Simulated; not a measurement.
Smallest direct gap on the k points sampled of zinc-blende GaN (metastable phase) at several levels of theory

No measured value is used here.

```json
[
 {"level (code)": "LDA+SOC", "value (eV)": "1.66", "cell (Å³/atom)": "11.57"},
 {"level (code)": "revPBE", "value (eV)": "…", "cell (Å³/atom)": "11.96"},
 {"level (code)": "PBE-D3(BJ)", "value (eV)": "1.67", "cell (Å³/atom)": "11.53"},
 {"level (code)": "PBE-D4", "value (eV)": "1.74", "cell (Å³/atom)": "11.40"},
 {"level (code)": "r²SCAN+rVV10", "value (eV)": "2.17", "cell (Å³/atom)": "11.30"},
 {"level (code)": "B3LYP (VWN-RPA form)", "value (eV)": "…", "cell (Å³/atom)": "11.68"},
 {"level (code)": "dielectric-dependent PBEsol hybrid", "value (eV)": "2.96", "cell (Å³/atom)": "11.37"},
 {"level (code)": "HSE06+SOC", "value (eV)": "2.87", "cell (Å³/atom)": "11.57"},
 {"level (code)": "Hartree–Fock", "value (eV)": "…", "cell (Å³/atom)": "11.41"}
]
```

Question: Some entries are withheld; supply them.

Answer: 
- revPBE, value (eV): 1.46
- B3LYP (VWN-RPA form), value (eV): 3.20
- Hartree–Fock, value (eV): 10.49

Computed values are for a static lattice. Spin–orbit coupling is included only where a level's name says +SOC; with heavier elements it mostly lowers gaps and can invert bands.  The dielectric-dependent PBEsol hybrid took an exact-exchange fraction of 0.166 (1/ε∞ as computed). Values are at the level's own equilibrium cell; LDA+SOC at a fixed cell, not relaxed at this level and not confirmed as the measured one; dielectric-dependent PBEsol hybrid at the PBEsol cell; HSE06+SOC at a fixed cell, not relaxed at this level and not confirmed as the measured one. Cutoffs and k meshes differ between the levels. The program's density-functional and Hartree–Fock values are scalar-relativistic unless marked +SOC, with PAW data made under PBE.
